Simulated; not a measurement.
Results of r²SCAN-D4 (PAW) for tetradymite Bi2Se3.

Rigid layers of the crystal as relaxed at this level are moved apart or together:

| run | layer repeat (Å) | energy against free layers (meV/Å²) | gap on the mesh (eV) |
|---|---|---|---|
| 1 | 9.2467 | -8.81 | 0.328 |
| 2 | 9.3967 | -12.20 | 0.395 |
| 3 | 9.5467 | -14.20 | 0.485 |
| 4 | 9.7467 | -15.33 | 0.621 |
| 5 | 10.047 | -14.98 | 0.823 |
| 6 | 10.547 | -12.09 | 1.042 |
| 7 | 11.547 | -6.29 | 1.140 |
| 8 | 13.547 | -1.79 | 1.194 |

The lowest energy of these points lies at a layer repeat of 9.75 Å.

Spin–orbit coupling is not included.

The program is a code for electronic structure.
